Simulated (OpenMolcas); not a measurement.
**A workflow on C2H2FN (SMILES FC1=CN1)**

Wanted: a series of 17 runs (HF/ANO-RCC-MB, CASSCF(8,7)/ANO-RCC-VDZ, CASPT2[IPEA 0](8,7)/ANO-RCC-VDZ, DMRG(8,7)/ANO-RCC-VDZ, MC-PDFT[tBLYP](8,7)/ANO-RCC-VDZ, MC-PDFT[ftPBE](8,7)/ANO-RCC-VDZ, CASPT2(8,7)/ANO-RCC-VDZ, PC-NEVPT2(8,7)/ANO-RCC-VDZ, and more) of C2H2FN. 

The results are computed with OpenMolcas 26.06.

1 further run of the same task is left out (it didn't finish).

## Step 1: Starting point

C2H2FN: 6 atoms, total charge 0, spin state singlet. As SMILES, `FC1=CN1`. The shape is that of a GFN2-xTB optimisation.

Bond lengths: F1–C2 1.303 Å, C2–C3 1.281 Å, C2–N4 1.437 Å, C3–N4 1.543 Å, C3–H5 1.055 Å, N4–H6 1.030 Å. Angles: F1–C2–C3 152.4°, F1–C2–N4 138.6°, C3–C2–N4 68.9°, C2–C3–N4 60.4°, C2–N4–C3 50.8°, C2–C3–H5 160.7°, N4–C3–H5 138.9°, C2–N4–H6 112.6°, C3–N4–H6 112.4°.

## Step 2: A single-point energy at HF/ANO-RCC-MB (DKH2) (run 1)

step1.input

```
* C2H2FN Hartree-Fock

&GATEWAY
  Coord
  6
  angstrom
  F       -0.156210      -1.663370       1.056540
  C       -0.103230      -0.635960       0.257410
  C        0.430360       0.037080      -0.692890
  N       -0.771960       0.623240       0.075640
  H        1.088840       0.313540      -1.469500
  H       -0.487800       1.325460       0.772800
  Basis = ANO-RCC-MB
  Group = NoSym

&SEWARD

&SCF
  PrOrbitals = 1 2
```

Command:

```
$ export MOLCAS_MEM=1860
$ pymolcas step1.input > step1.log
```

The program printed, cut to the lines that bear on the results:

```text
--- Start Module: gateway ---
[...]
--- Stop Module: gateway /rc=_RC_ALL_IS_WELL_ ---
--- Start Module: seward ---
[...]
      Basis functions           22
--- Stop Module: seward /rc=_RC_ALL_IS_WELL_ ---
[...]
--- Start Module: scf ---
[...]
       Convergence after  11 Iterations
[...]
::    Total SCF energy                               -230.5278722708
[...]
      Total spin, S                                     0.0000000000
[...]
      Total electronic charge=   30.000000
      Total            charge=   -0.000000
[...]
      Dipole Moment (debye):
      Origin of the operator (angstrom)=   -0.1567   -0.4814    0.2576
                   X=  1.7626E+00               Y=  1.2820E+00               Z= -1.0749E-01           Total=  2.1822E+00
      Quadrupole Moment (debye*angstrom):
[...]
--- Stop Module: scf /rc=_RC_ALL_IS_WELL_ ---
[...]
```

It took 2.5 s on 1 thread of Arm Neoverse V1, shared host; peak memory 0.38 GiB.

## Step 3: The vertical excitations at CASSCF(8,7)/ANO-RCC-VDZ (DKH2, RICD fitting, 4 states averaged) (run 2)

step2.input

```
&gateway
  coord
  6
  angstrom
  F       -0.156210      -1.663370       1.056540
  C       -0.103230      -0.635960       0.257410
  C        0.430360       0.037080      -0.692890
  N       -0.771960       0.623240       0.075640
  H        1.088840       0.313540      -1.469500
  H       -0.487800       1.325460       0.772800
  basis=ANO-RCC-MB
  group=NoSym

&seward

&rasscf
  fileorb=$CurrDir/step1.ScfOrb
  spin=1
  nactel=8 0 0
  inactive=11
  ras2=7
  ciroot=4 4 1
  orblisting=Nothing
>>> COPY $Project.RunFile RUNFIL1
>>> COPY $Project.RasOrb INPORB

&gateway
  coord
  6
  angstrom
  F       -0.156210      -1.663370       1.056540
  C       -0.103230      -0.635960       0.257410
  C        0.430360       0.037080      -0.692890
  N       -0.771960       0.623240       0.075640
  H        1.088840       0.313540      -1.469500
  H       -0.487800       1.325460       0.772800
  basis=ANO-RCC-VDZ
  group=NoSym
  ricd

&seward
>>> COPY $Project.RunFile RUNFIL2

&expbas

&rasscf
  fileorb=$Project.ExpOrb
  spin=1
  nactel=8 0 0
  inactive=11
  ras2=7
  ciroot=4 4 1
  orblisting=Nothing
```

Command:

```
$ export MOLCAS_MEM=1860
$ pymolcas step2.input > step2.log
```

The program printed, cut to the lines that bear on the results:

```text
[...]
      Basis functions           22
[...]
      Number of active orbitals                  7
[...]
      Spin quantum number                      0.0
[...]
      Active orbitals                            7
[...]
      Number of CSFs                           490
[...]
      Number of root(s) required                 4
[...]
      Convergence after 46 iterations
[...]
      Natural orbitals and occupation numbers for root  1
      sym 1:   1.996766   1.967023   1.947453   1.896927   0.103688   0.053500   0.034644
      Natural orbitals and occupation numbers for root  2
      sym 1:   1.977551   1.967490   1.951461   1.050457   0.961239   0.053066   0.038737
      Natural orbitals and occupation numbers for root  3
      sym 1:   1.974247   1.906157   1.960043   1.095616   0.104559   0.917705   0.041674
[...]
::    RASSCF root number  1 Total energy:   -230.62680362
::    RASSCF root number  2 Total energy:   -230.42294388
[...]
      Basis functions           40
[...]
      Convergence after 14 iterations
[...]
      Natural orbitals and occupation numbers for root  1
      sym 1:   1.997323   1.966899   1.955765   1.907869   0.092648   0.045990   0.033506
      Natural orbitals and occupation numbers for root  2
      sym 1:   1.976546   1.967724   1.956656   1.122210   0.890105   0.048390   0.038369
      Natural orbitals and occupation numbers for root  3
      sym 1:   1.974736   1.917632   1.963540   1.090441   0.086276   0.929708   0.037667
      Natural orbitals and occupation numbers for root  4
      sym 1:   1.980436   1.962891   1.062945   1.930490   0.966017   0.061085   0.036136
      ************************************************************************************************************************
      *                                                    Final results                                                     *
[...]
::    RASSCF root number  1 Total energy:   -230.79891172
::    RASSCF root number  2 Total energy:   -230.59269899
::    RASSCF root number  3 Total energy:   -230.52740326
::    RASSCF root number  4 Total energy:   -230.45486500
[...]
      Total electronic charge=   30.000000
      Total            charge=   -0.000000
[...]
      Dipole Moment (debye):
      Origin of the operator (angstrom)=   -0.1567   -0.4814    0.2576
                   X=  1.0055E+00               Y=  2.6140E+00               Z=  1.9837E-01           Total=  2.8078E+00
      Quadrupole Moment (debye*angstrom):
[...]
```

Wall time 11 s (1 thread of Arm Neoverse V1, shared host); peak memory 0.38 GiB.

The roots found:

```csv
excited state,energy (eV)
1,5.611
2,7.388
3,9.362
```

Runs 3 to 15 aren't shown in full; the table further down has their settings and results.

## Step 4: The excited states at MC-PDFT[trevPBE](8,7)/ANO-RCC-VDZ (DKH2, RICD fitting, 4 states averaged) (run 16)

step16.input

```
* C2H2FN MC-PDFT

&GATEWAY
 Coord
 6
 angstrom
 F       -0.156210      -1.663370       1.056540
 C       -0.103230      -0.635960       0.257410
 C        0.430360       0.037080      -0.692890
 N       -0.771960       0.623240       0.075640
 H        1.088840       0.313540      -1.469500
 H       -0.487800       1.325460       0.772800
 Basis = ANO-RCC-VDZ
 Group = NoSym
 RICD

&SEWARD

&RASSCF
 FileOrb = $CurrDir/step2.RasOrb
 Spin = 1
 Nactel = 8 0 0
 Inactive = 11
 Ras2 = 7
 CIRoot = 4 4 1
 OrbListing = Nothing

&MCPDFT
 KSDFT = T:revPBE
```

Command:

```
$ export MOLCAS_MEM=1860
$ pymolcas step16.input > step16.log
```

The program printed, cut to the lines that bear on the results:

```text
--- Start Module: gateway ---
[...]
--- Stop Module: gateway /rc=_RC_ALL_IS_WELL_ ---
[...]
      Basis functions           40
[...]
--- Start Module: rasscf ---
[...]
      Number of active orbitals                  7
[...]
      Spin quantum number                      0.0
[...]
      Active orbitals                            7
[...]
      Number of CSFs                           490
[...]
      Number of root(s) required                 4
[...]
      Convergence after  7 iterations
[...]
      printout of CI-coefficients larger than  0.05 for root  1
      energy=    -230.798911
      conf/sym  1111111     Coeff  Weight
             1  2222000   0.94296 0.88917
             3  2220200  -0.08745 0.00765
            13  22u20d0   0.14561 0.02120
            32  2u2d200  -0.12760 0.01628
            59  u22200d   0.05425 0.00294
            74  2202020  -0.09288 0.00863
[...]
      Natural orbitals and occupation numbers for root  1
      sym 1:   1.997323   1.966901   1.955767   1.907869   0.092648   0.045988   0.033504
      Natural orbitals and occupation numbers for root  2
      sym 1:   1.976546   1.967725   1.956656   1.122206   0.890109   0.048389   0.038368
      Natural orbitals and occupation numbers for root  3
      sym 1:   1.974738   1.917633   1.963540   1.090442   0.086271   0.929713   0.037663
      Natural orbitals and occupation numbers for root  4
      sym 1:   1.980437   1.962897   1.062925   1.930507   0.966041   0.061065   0.036130
      ************************************************************************************************************************
      *                                                    Final results                                                     *
[...]
::    RASSCF root number  1 Total energy:   -230.79891107
::    RASSCF root number  2 Total energy:   -230.59269871
[...]
      Total electronic charge=   30.000000
      Total            charge=   -0.000000
[...]
      Dipole Moment (debye):
      Origin of the operator (angstrom)=   -0.1567   -0.4814    0.2576
                   X=  1.0054E+00               Y=  2.6140E+00               Z=  1.9842E-01           Total=  2.8077E+00
      Quadrupole Moment (debye*angstrom):
[...]
::    MCPDFT root number  1 Total energy:   -231.89603936
::    MCPDFT root number  2 Total energy:   -231.71225291
::    MCPDFT root number  3 Total energy:   -231.65059776
::    MCPDFT root number  4 Total energy:   -231.57284457
[...]
```

Wall time 6.3 s (1 thread of Arm Neoverse V1, shared host); peak memory 0.088 GiB.

The roots found:

| excited state | energy (eV) |
| --- | --- |
| 1 | 5.001 |
| 2 | 6.679 |
| 3 | 8.795 |

(Part 1 of 2 ends here.)
